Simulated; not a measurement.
**One arrangement of a pair**

The pair of CO (SMILES [C-]#[O+], atoms 1–2) and CH$_{3}$Cl (SMILES CCl, atoms 3–7), both closed shells, in one local arrangement (a lower one may exist), relaxed at PBE0-D4/def2-TZVP:

```xyz
7
angstrom
C -0.3634 -0.1009 -2.4049
O 0.2981 0.1079 -3.2881
C -0.1163 -0.0415 1.1995
Cl 1.4296 0.4378 0.4727
H -0.8188 -0.2541 0.3972
H -0.4772 0.7785 1.8157
H 0.0481 -0.9276 1.8079
```

Computed with an electronic-structure code (basis: def2-TZVPPD, with def2-QZVPPD for the basis limit); correlated methods freeze the cores. B3LYP uses VWN-RPA correlation. Extrapolation: Hartree–Fock as exp(−7.88 √X), correlation as X^−2.97. Interaction energies count from these two fragments, frozen as in the pair, with the counterpoise correction; negative means bound.

(1) What is the interaction energy by CCSD(T) at an estimated basis limit (MP2 extrapolated from triple and quadruple zeta, plus CCSD(T) − MP2 in triple zeta)? (An estimate is asked for; the value comes from the calculation.)

(2) Which atoms make the shortest contact between the fragments?

T1 diagnostic: at most 0.020.

Results:

(1) Computed: -5.3 kJ/mol. Hartree–Fock alone gives 1.4 kJ/mol at the basis limit, so without correlation the pair would not bind at this distance. It counts from the two fragments frozen as in the pair.

The same quantity by other methods in triple zeta, and each one's difference from that estimate:
| method | E_int (kJ/mol) | difference |
| --- | --- | --- |
| PBE-D4 | -6.7 | -1.4 |
| revPBE-D4 | -4.6 | 0.7 |
| BLYP-D4 | -4.8 | 0.5 |
| r2SCAN-D4 | -5.1 | 0.2 |
| B97M-V | -6.1 | -0.8 |
| PBE0-D4 | -5.9 | -0.6 |
| B3LYP-D4 | -5.2 | 0.1 |
| HSE06-D4 | -6.0 | -0.7 |
| wB97X-V | -5.6 | -0.3 |
| wB97M-V | -5.4 | -0.1 |
| B2PLYP | -2.5 | 2.8 |
| HF | 1.4 | 6.7 |
| MP2 | -4.9 | 0.4 |
| CCSD | -3.3 | 2.0 |
| CCSD(T) | -4.3 | 1.0 |
Differences are method less estimate.

(2) C1 and H5, 2.84 Å apart.

Basis-set superposition shift (counterpoise-corrected less uncorrected): CCSD(T) 1.3; MP2 1.3; HF 0.1; PBE0-D4 0.2; wB97M-V 0.2 kJ/mol.

For scale, one of the runs: CCSD(T)/def2-TZVPPD, 216 basis functions, launched by `dft run in.yaml --threads 4 --pin off --events-out ev --progress --plain --max-ram 9574MiB`. The run took 25 s on 4 CPU threads of an Intel Xeon Platinum 8488C (shared host), with 3.2 GiB of host memory at its peak.
